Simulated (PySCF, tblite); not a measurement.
# PH2O3−: protonation, NMR shifts

Wanted: protonation, NMR shifts for PH2O3− (`O=[P@H]([O-])O`).

Programs: tblite 0.8.0 and PySCF 2.14.0, with routines of our own; each step states its level. All values are computed. Atoms count from 0.

### Step 1. The system as given

6 atoms, charge -1, multiplicity 1; geometry from: start built from the parent or by distance geometry.

### Step 2. Optimising the geometry with GFN2-xTB

What the job is given:

```
{"job": {"kind": "relax", "xc": "GFN2-xTB", "basis": "xTB"}, "charge": -1, "multiplicity": 1}
O     -1.322800    -0.834400    -0.835900
P     -0.388000    -0.052600     0.021300
O     -0.624100     1.591500    -0.185000
O      1.179900    -0.474500    -0.455400
H     -0.631400    -0.347300     1.402900
H      1.792600     0.121100     0.008900
```

Started as:

```sh
OMP_NUM_THREADS=1 python redox_run.py task.json out
```

This one command runs all jobs of the session in turn.

Output:

```text
step      E/eV     max force
  0    -436.83420    6.476
  1    -437.59332    1.512
  2    -437.66679    1.597
  3    -437.73254    0.970
  4    -437.78459    0.834
  5    -437.79849    0.386
  6    -437.80568    0.344
  7    -437.82457    0.578
  8    -437.83318    0.487
  9    -437.84208    0.266
 10    -437.84717    0.225
 11    -437.85148    0.237
 12    -437.85551    0.230
 13    -437.85939    0.223
 14    -437.86204    0.170
 15    -437.86340    0.108
 16    -437.86408    0.085
 17    -437.86462    0.100
 18    -437.86508    0.093
 19    -437.86539    0.057
 20    -437.86566    0.057
 21    -437.86608    0.111
 22    -437.86692    0.178
 23    -437.86802    0.189
 24    -437.86876    0.105
 25    -437.86898    0.026
 26    -437.86900    0.013
 27    -437.86900    0.010
 28    -437.86901    0.009
```

Step by step:

| step | energy from step 0 (eV) | largest force (eV/Å) |
| --- | --- | --- |
| 0 | 0.0000 | 6.4764 |
| 1 | -0.7591 | 1.5116 |
| 2 | -0.8326 | 1.5968 |
| 3 | -0.8983 | 0.9704 |
| 4 | -0.9504 | 0.8343 |
| 5 | -0.9643 | 0.3857 |
| 6 | -0.9715 | 0.3435 |
| 7 | -0.9904 | 0.5782 |
| 8 | -0.9990 | 0.4873 |
| 9 | -1.0079 | 0.2662 |
| 10 | -1.0130 | 0.2248 |
| 11 | -1.0173 | 0.2372 |
| 12 | -1.0213 | 0.2296 |
| 13 | -1.0252 | 0.2234 |
| 14 | -1.0278 | 0.1702 |
| 15 | -1.0292 | 0.1083 |
| 16 | -1.0299 | 0.0850 |
| 17 | -1.0304 | 0.0998 |
| 18 | -1.0309 | 0.0932 |
| 19 | -1.0312 | 0.0569 |
| 20 | -1.0315 | 0.0569 |
| 21 | -1.0319 | 0.1113 |
| 22 | -1.0327 | 0.1785 |
| 23 | -1.0338 | 0.1890 |
| 24 | -1.0346 | 0.1047 |
| 25 | -1.0348 | 0.0262 |
| 26 | -1.0348 | 0.0135 |
| 27 | -1.0348 | 0.0100 |
| 28 | -1.0348 | 0.0093 |

Distances of close pairs at the start and the end, largest changes first:

| bond | before (Å) | after (Å) | change (Å) |
| --- | --- | --- | --- |
| P1–O2 | 1.674 | 1.489 | -0.184 |
| P1–O3 | 1.692 | 1.668 | -0.025 |
| P1–H4 | 1.433 | 1.411 | -0.023 |
| O3–H5 | 0.972 | 0.954 | -0.018 |
| O0–P1 | 1.490 | 1.478 | -0.012 |

The next job starts from the end point, and lists it.

### Step 3. Infrared spectrum with GFN2-xTB

What the job is given:

```
{"job": {"kind": "ir", "xc": "GFN2-xTB", "basis": "xTB"}, "charge": -1, "multiplicity": 1}
O     -1.355716    -0.834113    -0.845514
P     -0.431802    -0.012201    -0.036673
O     -0.415505     1.473392    -0.142738
O      1.137448    -0.524742    -0.272344
H     -0.528249    -0.382647     1.321120
H      1.600070     0.284291    -0.067000
```

Output:

```text
mode    cm-1     km/mol
  1     299.4     84.95
  2     372.9     11.09
  3     419.5     18.11
  4     517.3    140.24
  5     666.8    143.91
  6     817.0    209.94
  7     981.8     66.24
  8    1018.5     45.15
  9    1099.7    245.84
 10    1273.4    469.24
 11    2168.1    429.37
 12    3656.0     11.15
ZPE 79.494  H(298)-E 93.537  G(298)-E 8.249 kJ/mol  S 286.06 J/(mol K)
```

The strongest bands and the atoms that carry them (share of the mass-weighted mode):

| cm⁻¹ | km/mol | atoms |
| --- | --- | --- |
| 299 | 85.0 | H5 81 % |
| 517 | 140.2 | P1 43 %, O2 23 %, O0 19 %, O3 12 % |
| 667 | 143.9 | O3 38 %, P1 35 %, H5 22 % |
| 817 | 209.9 | H5 61 %, O3 29 % |
| 982 | 66.2 | H4 90 % |
| 1100 | 245.8 | O2 41 %, O0 33 %, P1 23 % |
| 1273 | 469.2 | P1 47 %, O0 32 %, O2 19 % |
| 2168 | 429.4 | H4 97 % |

### Step 4. Relaxing the molecule at PBE0-D3(BJ)/def2-SVP

Settings changed since step 3:

```diff
@@ -1,2 +1,2 @@
-{"job": {"kind": "ir", "xc": "GFN2-xTB", "basis": "xTB"}, "charge": -1, "multiplicity": 1}
+{"job": {"xc": "PBE0", "basis": "def2-SVP", "d3": "d3bj", "grid": 1, "kind": "geom"}, "charge": -1, "multiplicity": 1}
 O     -1.355716    -0.834113    -0.845514
```

Output:

```text
step   0  E = -567.68036290  max force = 0.024530
step   1  E = -567.68348374  max force = 0.004119
step   2  E = -567.68371276  max force = 0.002765
step   3  E = -567.68379322  max force = 0.000662
step   4  E = -567.68380341  max force = 0.000190
optimisation converged
```

It took 18 s on 1 thread of Intel Xeon at 2.50GHz, shared host; peak memory 0.31 GiB.

Along the way:

```csv
step,energy from step 0 (eV),largest force component (eV/Å)
0,0.0000,1.2614
1,-0.0849,0.2118
2,-0.0912,0.1422
3,-0.0933,0.0340
4,-0.0936,0.0098
```

Close pairs (by a distance rule), those that changed most:

```csv
bond,before (Å),after (Å),change (Å)
P1–H4,1.411,1.448,+0.037
O0–P1,1.478,1.499,+0.021
P1–O2,1.489,1.510,+0.021
P1–O3,1.668,1.683,+0.016
O3–H5,0.954,0.965,+0.010
```

The final coordinates are the input of the step that follows.

```
                         at the end point                value
  point group (found at 0.08 Å tolerance)                   C1
rotational constants (GHz, main isotopes)  8.613, 7.664, 4.518
```

### Step 5. Harmonic vibrations (PH₂O₃−): PBE0-D3(BJ)/def2-SVP

What the job is given:

```
{"job": {"xc": "PBE0", "basis": "def2-SVP", "d3": "d3bj", "grid": 2, "kind": "hessian"}, "charge": -1, "multiplicity": 1}
O     -1.316900    -0.864592    -0.877868
P     -0.437755    -0.011603    -0.014493
O     -0.364063     1.494986    -0.089589
O      1.158638    -0.519930    -0.177043
H     -0.649079    -0.403552     1.363074
H      1.614429     0.327891    -0.241696
```

Output:

```text
coarse grid: 6128 points
cycle   1  E = -567.2847007873  dE =  7.436e-01  |g| = 1.282e+00  |ddm| = 2.726e+00
cycle   2  E = -566.7226579985  dE =  5.620e-01  |g| = 2.097e+00  |ddm| = 3.148e+00
cycle   3  E = -567.5891848334  dE = -8.665e-01  |g| = 2.282e-01  |ddm| = 2.274e+00
cycle   4  E = -567.5981050950  dE = -8.920e-03  |g| = 9.688e-02  |ddm| = 2.513e-01
cycle   5  E = -567.5997565505  dE = -1.651e-03  |g| = 1.810e-02  |ddm| = 7.647e-02
cycle   6  E = -567.5998268535  dE = -7.030e-05  |g| = 5.464e-03  |ddm| = 2.225e-02
cycle   7  E = -567.5998317287  dE = -4.875e-06  |g| = 2.528e-03  |ddm| = 6.292e-03
final grid: 56296 points
cycle   8  E = -567.6837290803  dE = -6.634e-06  |g| = 8.942e-03  |ddm| = 1.892e-02
cycle   9  E = -567.6837054979  dE =  2.358e-05  |g| = 1.429e-02  |ddm| = 1.933e-02
cycle  10  E = -567.6837439117  dE = -3.841e-05  |g| = 1.462e-03  |ddm| = 1.216e-02
cycle  11  E = -567.6837443216  dE = -4.099e-07  |g| = 3.154e-04  |ddm| = 1.397e-03
cycle  12  E = -567.6837443408  dE = -1.916e-08  |g| = 6.975e-05  |ddm| = 3.293e-04
cycle  13  E = -567.6837443414  dE = -6.723e-10  |g| = 4.243e-05  |ddm| = 8.220e-05
cycle  14  E = -567.6837443418  dE = -3.397e-10  |g| = 4.758e-06  |ddm| = 3.581e-05
cycle  15  E = -567.6837443418  dE = -5.912e-12  |g| = 5.437e-07  |ddm| = 5.343e-06
converged SCF energy = -567.6837443418

mode    cm-1
  1     292.4
  2     371.2
  3     422.9
  4     534.3
  5     775.7
  6     955.3
  7    1018.7
  8    1062.7
  9    1118.0
 10    1336.2
 11    2232.9
 12    3871.4
ZPE 83.688  H(298)-E 97.493  G(298)-E 12.425 kJ/mol  S 285.32 J/(mol K)
```

Run time: 74 s. Hardware: 1 thread of Intel Xeon at 2.50GHz, shared host; peak memory 1 GiB.

Zero-point energy 83.69 kJ/mol (xTB gave 79.49).

### Step 6. Single point (PH2O3−): PBE0-D3(BJ)/ma-def2-TZVP

Geometry: PBE0-D3(BJ)/def2-SVP.

What the job is given:

```
{"job": {"kind": "sp", "xc": "PBE0", "basis": "ma-def2-TZVP", "d3": "d3bj", "grid": 2}, "charge": -1, "multiplicity": 1}
O     -1.316900    -0.864592    -0.877868
P     -0.437755    -0.011603    -0.014493
O     -0.364063     1.494986    -0.089589
O      1.158638    -0.519930    -0.177043
H     -0.649079    -0.403552     1.363074
H      1.614429     0.327891    -0.241696
```

Output:

```text
coarse grid: 6128 points
cycle   1  E = -567.8250800655  dE =  7.098e-01  |g| = 1.302e+00  |ddm| = 1.994e+00
cycle   2  E = -566.9367434221  dE =  8.883e-01  |g| = 2.455e+00  |ddm| = 3.600e+00
cycle   3  E = -568.1268400038  dE = -1.190e+00  |g| = 2.577e-01  |ddm| = 3.107e+00
cycle   4  E = -568.1353157317  dE = -8.476e-03  |g| = 1.591e-01  |ddm| = 2.303e-01
cycle   5  E = -568.1395517281  dE = -4.236e-03  |g| = 1.484e-02  |ddm| = 8.548e-02
cycle   6  E = -568.1395919852  dE = -4.026e-05  |g| = 6.993e-03  |ddm| = 1.755e-02
cycle   7  E = -568.1395989503  dE = -6.965e-06  |g| = 3.511e-03  |ddm| = 6.287e-03
cycle   8  E = -568.1396011968  dE = -2.246e-06  |g| = 2.145e-04  |ddm| = 2.398e-03
final grid: 56296 points
cycle   9  E = -568.1412584380  dE = -1.758e-05  |g| = 7.993e-03  |ddm| = 1.802e-02
cycle  10  E = -568.1412427662  dE =  1.567e-05  |g| = 1.228e-02  |ddm| = 1.166e-02
cycle  11  E = -568.1412683807  dE = -2.561e-05  |g| = 1.284e-03  |ddm| = 7.579e-03
cycle  12  E = -568.1412686310  dE = -2.503e-07  |g| = 4.150e-04  |ddm| = 1.004e-03
cycle  13  E = -568.1412686584  dE = -2.738e-08  |g| = 1.090e-04  |ddm| = 2.451e-04
cycle  14  E = -568.1412686606  dE = -2.227e-09  |g| = 1.986e-05  |ddm| = 8.327e-05
converged SCF energy = -568.1412686606
```

Wall time 9.1 s (1 thread of Intel Xeon at 2.50GHz, shared host); peak memory 0.56 GiB.

### Step 7. Geometry optimisation with GFN2-xTB

This step treats PH3O3, `O=[PH](O)O`.

What the job is given:

```
{"job": {"kind": "relax", "xc": "GFN2-xTB", "basis": "xTB"}, "charge": 0, "multiplicity": 1}
O     -1.300700    -0.870700    -0.883100
P     -0.448500    -0.002900    -0.037500
O     -0.346600     1.487400    -0.086400
O      1.156100    -0.505300    -0.197600
H     -0.652300    -0.407400     1.374400
H      1.603400     0.326200    -0.250500
H     -0.927000    -1.156600    -1.748900
```

Output:

```text
step      E/eV     max force
  0    -444.25803    7.999
  1    -444.71611    3.777
  2    -444.82429    1.429
  3    -444.86763    0.691
  4    -444.89698    0.595
  5    -444.91541    0.568
  6    -444.92819    0.400
  7    -444.93584    0.301
  8    -444.94104    0.242
  9    -444.94521    0.228
 10    -444.94891    0.206
 11    -444.95110    0.110
 12    -444.95212    0.089
 13    -444.95292    0.094
 14    -444.95444    0.170
 15    -444.95685    0.221
 16    -444.95921    0.176
 17    -444.96027    0.078
 18    -444.96092    0.078
 19    -444.96185    0.122
 20    -444.96331    0.176
 21    -444.96583    0.236
 22    -444.96911    0.316
 23    -444.97341    0.207
 24    -444.97552    0.605
 25    -444.98152    0.234
 26    -444.98501    0.212
 27    -444.98757    0.507
 28    -444.99090    0.246
 29    -444.99351    0.156
 30    -444.99673    0.685
 31    -445.00290    0.218
 32    -445.00851    0.173
 33    -445.01782    0.407
 34    -445.01918    0.133
 35    -445.02017    0.148
 36    -445.02391    0.420
 37    -445.02677    0.186
 38    -445.03013    0.271
 39    -445.03162    0.091
 40    -445.03264    0.273
 41    -445.03435    0.127
 42    -445.03589    0.117
 43    -445.03623    0.127
 44    -445.03661    0.052
 45    -445.03674    0.063
 46    -445.03686    0.035
 47    -445.03697    0.031
 48    -445.03714    0.039
 49    -445.03742    0.039
 50    -445.03770    0.086
 51    -445.03782    0.023
 52    -445.03781    0.070
 53    -445.03788    0.020
 54    -445.03790    0.016
 55    -445.03796    0.015
 56    -445.03799    0.012
 57    -445.03800    0.013
 58    -445.03801    0.016
 59    -445.03803    0.021
 60    -445.03806    0.025
 61    -445.03810    0.026
 62    -445.03813    0.028
 63    -445.03815    0.023
 64    -445.03817    0.019
 65    -445.03820    0.023
 66    -445.03822    0.016
 67    -445.03823    0.003
```

Step by step: (not every step is listed)

```
step  energy from step 0 (eV)  largest force (eV/Å)
   0                   0.0000                7.9988
   1                  -0.4581                3.7767
   2                  -0.5663                1.4292
   3                  -0.6096                0.6909
   4                  -0.6389                0.5955
   5                  -0.6574                0.5677
   6                  -0.6702                0.3997
   7                  -0.6778                0.3005
   8                  -0.6830                0.2424
  13                  -0.6949                0.0942
  18                  -0.7029                0.0783
  23                  -0.7154                0.2068
  28                  -0.7329                0.2460
  33                  -0.7598                0.4068
  38                  -0.7721                0.2709
  43                  -0.7782                0.1268
  48                  -0.7791                0.0387
  53                  -0.7798                0.0196
  58                  -0.7800                0.0164
  62                  -0.7801                0.0278
  63                  -0.7801                0.0230
  64                  -0.7801                0.0189
  65                  -0.7802                0.0229
  66                  -0.7802                0.0164
  67                  -0.7802                0.0028
```

Distances of close pairs at the start and the end, largest changes first:

| bond | before (Å) | after (Å) | change (Å) |
| --- | --- | --- | --- |
| O0–P1 | 1.481 | 1.594 | +0.112 |
| P1–H4 | 1.483 | 1.373 | -0.110 |
| P1–O3 | 1.689 | 1.593 | -0.096 |
| P1–O2 | 1.495 | 1.462 | -0.033 |
| O0–H6 | 0.985 | 0.957 | -0.028 |
| O3–H5 | 0.946 | 0.957 | +0.012 |

The next job starts from the end point, and lists it.

### Step 8. Vibrational analysis with GFN2-xTB

What the job is given:

```
{"job": {"kind": "ir", "xc": "GFN2-xTB", "basis": "xTB"}, "charge": 0, "multiplicity": 1}
O     -0.977912    -1.134215    -0.921262
P     -0.291723    -0.044914     0.017803
O     -0.504552     1.329707    -0.432070
O      1.244872    -0.461388     0.083012
H     -0.737900    -0.423955     1.259738
H      1.773328     0.285623    -0.198902
H     -1.421631    -0.680310    -1.638020
```

Output:

```text
mode    cm-1     km/mol
  1     108.8     52.03
  2     260.3    170.27
  3     342.1     44.98
  4     372.6     93.86
  5     452.8    103.46
  6     798.1     92.53
  7     828.0     18.33
  8     836.1     71.31
  9     863.5    401.15
 10     960.2    152.36
 11     962.4     77.17
 12    1281.5    375.09
 13    2469.6    152.15
 14    3591.6     68.90
 15    3598.6     66.42
ZPE 106.026  H(298)-E 122.601  G(298)-E 32.204 kJ/mol  S 303.19 J/(mol K)
```

Which atoms move in the most intense modes:

```
cm⁻¹  km/mol                               atoms
 260   170.3  H5 36 %, H6 35 %, O3 12 %, O0 12 %
 373    93.9           O2 46 %, O3 14 %, O0 14 %
 453   103.5  P1 40 %, O2 20 %, O0 14 %, O3 14 %
 798    92.5  P1 24 %, O0 19 %, O3 19 %, H6 16 %
 864   401.1           P1 41 %, O3 29 %, O0 28 %
 960   152.4           H4 46 %, H6 16 %, H5 15 %
1282   375.1                    O2 59 %, P1 38 %
2470   152.2                             H4 97 %
```

### Step 9. Relaxing the molecule at PBE0-D3(BJ)/def2-SVP

This step treats PH3O3, `O=[PH](O)O`.

Settings changed since step 8:

```diff
@@ -1,2 +1,2 @@
-{"job": {"kind": "ir", "xc": "GFN2-xTB", "basis": "xTB"}, "charge": 0, "multiplicity": 1}
+{"job": {"xc": "PBE0", "basis": "def2-SVP", "d3": "d3bj", "grid": 1, "kind": "geom"}, "charge": 0, "multiplicity": 1}
 O     -0.977912    -1.134215    -0.921262
```

Output:

```text
step   0  E = -568.23873123  max force = 0.025586
step   1  E = -568.24102761  max force = 0.001969
step   2  E = -568.24121056  max force = 0.001408
step   3  E = -568.24132072  max force = 0.001018
step   4  E = -568.24132897  max force = 0.000141
optimisation converged
```

It took 22 s on 1 thread of Intel Xeon at 2.50GHz, shared host; peak memory 0.38 GiB.

Along the way:

| step | energy from step 0 (eV) | largest force component (eV/Å) |
| --- | --- | --- |
| 0 | 0.0000 | 1.3157 |
| 1 | -0.0625 | 0.1013 |
| 2 | -0.0675 | 0.0724 |
| 3 | -0.0705 | 0.0523 |
| 4 | -0.0707 | 0.0073 |

Close pairs (by a distance rule), those that changed most:

```
 bond  before (Å)  after (Å)  change (Å)
P1–H4       1.373      1.405      +0.032
O0–P1       1.594      1.614      +0.021
P1–O3       1.593      1.614      +0.021
P1–O2       1.462      1.479      +0.017
O3–H5       0.957      0.967      +0.009
O0–H6       0.957      0.967      +0.009
```

The next job starts from the end point, and lists it.

```csv
at the end point,value
point group (found at 0.08 Å tolerance),Cs
"rotational constants (GHz, main isotopes)","7.948, 7.486, 4.422"
dipole moment (D),1.41
```

(Continued in part 2 of 3.)
